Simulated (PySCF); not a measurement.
formic acid (CH2O2), SMILES O=CO. Heavy atoms are numbered as in [OH:1][CH:2]=[O:3]. Hydrogens are named by the atom that carries them.

The structure is a stationary point at PBE0-D3(BJ)/def2-TZVP. The values are those of a single conformer.

All values below come from PBE/def2-TZVPD in PySCF.

Mulliken values depend strongly on the basis, most of all with diffuse functions as here. ESP charges are fitted to the potential on shells at 1.4 to 2.0 van der Waals radii. Atomic charges (e), one atom of each kind:

```tsv
atom	ESP fit	Mulliken	meta-Löwdin	IAO
O1 (OH)	-0.53	-0.29	[?]	-0.46
C2 (CH)	0.52	0.15	0.39	0.38
O3	-0.48	-0.37	[?]	-0.42
H on O1	0.42	0.28	[?]	0.37
H on C2	0.07	0.24	0.09	0.13
```

Q: What belongs in the gaps? (Estimate from the structure and the level; the computed values follow.)

A: 
- O1 (OH), meta-Löwdin: -0.43
- O3, meta-Löwdin: -0.41
- H on O1, meta-Löwdin: 0.35
